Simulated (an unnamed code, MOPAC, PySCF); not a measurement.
Constitutional and geometric isomers with formula C3H6O. Isolated molecules, 0 K electronic values unless said otherwise. One relaxed conformer stands for each flexible species; it need not be the lowest. Strings in code marks are SMILES.

Quantity: electronic energy of isomers of C3H6O relative to `CC(C)=O`, in kcal/mol. Semi-empirical values (MOPAC) are differences of heats of formation.

Level 1: frozen-core CCSD(T)/cc-pVTZ // B3LYP-D3(BJ)/def2-TZVP (unnamed code)
Level 2: PBE-D3(BJ)/def2-TZVP // B3LYP-D3(BJ)/def2-TZVP (PySCF)
Level 3: AM1 // B3LYP-D3(BJ)/def2-TZVP (MOPAC)
Level 4: PM3 // B3LYP-D3(BJ)/def2-TZVP (MOPAC)

| species | level 1 | level 2 | level 3 | level 4 |
|---|---|---|---|---|
| `C[C@@H]1CO1` | 28.7 | 27.3 | 32.7 | 37.3 |
| `C/C=C/O` (C–C–O–H torsion 180°) | 17.2 | 17.2 | 8.55 | 15.6 |
| `OC1CC1` (H–O–C–C torsion 37°) | 29.4 | 28.7 | 20.9 | 28.0 |
